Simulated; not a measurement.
# CH₂O₂, SMILES O=CO: the interaction energy of a dimer with the counterpoise correction

With the program, Python API.

Interactive session:
```pycon
>>> import dft as az
>>> FIRST = [
...     ("O", (-0.3637, -0.3978, 1.2242)),
...     ("C", (-0.2626, -0.3409, 0.0047)),
...     ("O", (0.4389, 0.6097, -0.6176)),
...     ("H", (-0.5985, -1.0451, -0.7213)),
...     ("H", (0.7858, 1.174, 0.11)),
... ]
>>> SECOND = [
...     ("O", (2.1366, 2.8581, 1.6155)),
...     ("C", (3.3215, 2.6099, 1.4282)),
...     ("O", (3.8816, 1.452, 1.7865)),
...     ("H", (4.0412, 3.183, 0.8902)),
...     ("H", (3.1483, 0.9429, 2.2003)),
... ]
>>> def energy(atoms, ghosts=()):
...     molecule = az.Crystal.molecule()
...     for symbol, xyz in atoms:
...         molecule = molecule.atom(symbol, xyz)
...     calc = (
...         molecule.calculation()
...         .basis(gaussian="def2-SVPD")
...         .functional("r2scan")
...     )
...     deck = calc.input()
...     if ghosts:
...         deck = deck.set(az.key.basis.gaussian.ghost_atoms, [{"symbol": s, "position_ang": list(xyz)} for s, xyz in ghosts])
...     return az.Session.from_dict(deck).plan().execute().report["free_energy_ev"]
...
>>> # ghost atoms carry the functions of the partner
>>> both = energy(FIRST + SECOND)

>>> alone = energy(FIRST) + energy(SECOND)
>>> ghosted = energy(FIRST, SECOND) + energy(SECOND, FIRST)
>>> print(f"dimer {both:.6f} eV")
dimer -10315.132096 eV
>>> print(f"interaction, uncorrected   {23.060548 * (both - alone):8.3f} kcal/mol")
interaction, uncorrected     -2.816 kcal/mol
>>> print(f"interaction, counterpoise  {23.060548 * (both - ghosted):8.3f} kcal/mol")
interaction, counterpoise    -2.534 kcal/mol
>>> print(f"basis-set superposition    {23.060548 * (alone - ghosted):8.3f} kcal/mol")
basis-set superposition       0.283 kcal/mol
```

Uncorrected it is -2.816 kcal/mol, with the counterpoise correction -2.534 kcal/mol; the difference, 0.28 kcal/mol, is the superposition error.

Total energies depend on the basis set; only differences at equal settings carry meaning. The dimer is a generated trial pose of unrelaxed monomers, not a minimum, so the figure is no binding energy, and the basis set is small. This level lacks the dispersion part of the attraction (electrostatics and induction are there), which can decide the sign where the interaction is weak. The whole script took 22 s on 1 thread of Arm Neoverse V2, with other jobs on the host, peak memory 0.26 GiB.

(Lines on the test bed's own set-up are left out of the output.)
